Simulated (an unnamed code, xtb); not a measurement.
Relative energy of two structures of BH5PSi+

Structure X: `[SiH2+]BP`, a singlet. Structure Y: a singlet given by its coordinates. Both are isolated ions in the gas phase, relaxed with PBE0-D3(BJ)/def2-SVP; the shapes shown needn't be the lowest conformers.

X (Å):

```csv
atom,x (Å),y (Å),z (Å)
B,-0.1245,-0.2963,1.2217
P,0.8134,-1.0017,2.5504
Si,0.3002,-1.0653,-0.5164
H,-0.9306,0.5679,1.4186
H,-0.3314,-0.6603,-1.7968
H,1.3165,-2.1392,-0.6706
H,1.7735,-2.0172,2.3848
H,0.7162,-0.6391,3.9073
```

Y (Å):

```xyz
8

B    -0.5058   -0.4403    1.1124
P     0.2357   -0.5110   -0.5867
Si    1.5640   -1.1246    1.0981
H    -1.5726   -0.1786    1.5905
H    -0.6610   -1.5885   -0.0015
H     2.4796   -0.0725    1.5855
H     0.2260   -0.8612    2.1449
H     1.7749   -2.5416    1.4633
```

Close contacts (Å): B1–P2 1.86, B1–Si3 2.18, P2–Si3 2.23, B1–H4 1.20, B1–H5 1.61, B1–H7 1.33, P2–H5 1.52, Si3–H6 1.48, Si3–H7 1.72, Si3–H8 1.48.

Estimate which is lower in electronic energy at CCSD(T)/def2-TZVP, and by roughly how much.

The CCSD(T)/def2-TZVP calculation puts structure Y lower, by 0.193 eV.

The same difference at several levels:

```
               level              geometry  E(Y) − E(X) (eV)  departure from the last row (eV)  job, with rough time for the two
PBE0-D3(BJ)/def2-SVP  PBE0-D3(BJ)/def2-SVP              −0.174                            +0.019                optimisation, 58 s
        HF/def2-TZVP  PBE0-D3(BJ)/def2-SVP              +0.037                            +0.230           part of the CCSD(T) run
       MP2/def2-TZVP  PBE0-D3(BJ)/def2-SVP              −0.271                            −0.078           part of the CCSD(T) run
   CCSD(T)/def2-TZVP  PBE0-D3(BJ)/def2-SVP              −0.193                                                  single point, 13 s
```

HF/def2-TZVP puts the two in the other order. The largest departure from CCSD(T)/def2-TZVP is that of HF/def2-TZVP, 0.230 eV. Levels run at GFN2-xTB geometries aren't shown.

With harmonic frequencies from PBE0-D3(BJ)/def2-SVP (ideal gas, rigid rotor, one conformer each, 200 K, 1 atm): the zero-point term adds −0.004 eV; ΔH is −0.217 and ΔG −0.177 eV.

The T1 diagnostic of structure X is large, so the coupled-cluster value is less sure. The correlated steps freeze 11 core orbitals. Mirror images aren't counted in ΔG. Run with the unnamed code; the last row on 1 thread of Intel(R) Xeon(R) 6975P-C (Granite Rapids) on a shared host.

Hardware: 12 timed runs behind this (inputs of 8 atoms), on one thread of Intel Xeon 6975P-C (Granite Rapids). The machines were shared, and the unnamed code was a development build.
